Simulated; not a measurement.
**Interaction energy ladder**

The pair of CH4 (SMILES C, atoms 1–5) and CO2 (SMILES O=C=O, atoms 6–8), both closed shells, in one local arrangement (a lower one may exist), relaxed at PBE0-D4/def2-TZVP:

```
8
angstrom
C 0.1330 -0.0852 -1.2947
H -0.6804 0.6358 -1.2126
H -0.1658 -1.0257 -0.8320
H 1.0196 0.3077 -0.7973
H 0.3568 -0.2568 -2.3472
O -0.9899 -0.7226 2.1395
C -0.2211 0.1415 2.1600
O 0.5477 1.0055 2.1839
```

Basis: def2-TZVPPD, with def2-QZVPPD for the basis limit; cores frozen in the correlated methods. B3LYP uses VWN-RPA correlation. Extrapolation: Hartree–Fock as exp(−7.88 √X), correlation as X^−2.97. Interaction energies count from these two fragments, frozen as in the pair, with the counterpoise correction; negative means bound.

Question: What is the interaction energy by CCSD(T) at an estimated basis limit (MP2 extrapolated from triple and quadruple zeta, plus CCSD(T) − MP2 in triple zeta)? (An estimate is asked for; the value comes from the calculation.)

Answer: Computed: -3.7 kJ/mol. Hartree–Fock alone gives 1.1 kJ/mol at the basis limit, so without correlation the pair would not bind at this distance. It counts from the two fragments frozen as in the pair.

The same quantity by other methods in triple zeta, and each one's difference from that estimate:
| method | E_int (kJ/mol) | difference |
| --- | --- | --- |
| PBE-D4 | -4.1 | -0.3 |
| revPBE-D4 | -2.7 | 1.0 |
| BLYP-D4 | -2.5 | 1.2 |
| r2SCAN-D4 | -3.9 | -0.1 |
| B97M-V | -3.3 | 0.5 |
| PBE0-D4 | -3.7 | 0.0 |
| B3LYP-D4 | -3.2 | 0.6 |
| HSE06-D4 | -3.7 | 0.1 |
| wB97X-V | -3.8 | 0.0 |
| wB97M-V | -3.5 | 0.3 |
| B2PLYP | -1.0 | 2.8 |
| HF | 1.1 | 4.9 |
| MP2 | -3.2 | 0.5 |
| CCSD | -2.6 | 1.2 |
| CCSD(T) | -3.3 | 0.5 |
Differences are method less estimate.

Basis-set superposition shift (counterpoise-corrected less uncorrected): CCSD(T) 1.1; MP2 1.0; HF 0.1; PBE0-D4 0.1; wB97M-V 0.2 kJ/mol.

T1 diagnostic: at most 0.019.

For scale, one of the runs: CCSD(T)/def2-TZVPPD, 222 basis functions, launched by `dft run in.yaml --threads 4 --pin off --events-out ev --progress --plain --max-ram 9574MiB`. Time: 20 s of wall clock on 4 CPU threads of an Intel Xeon 6975P-C; the host was shared. Peak host memory: 4 GiB.
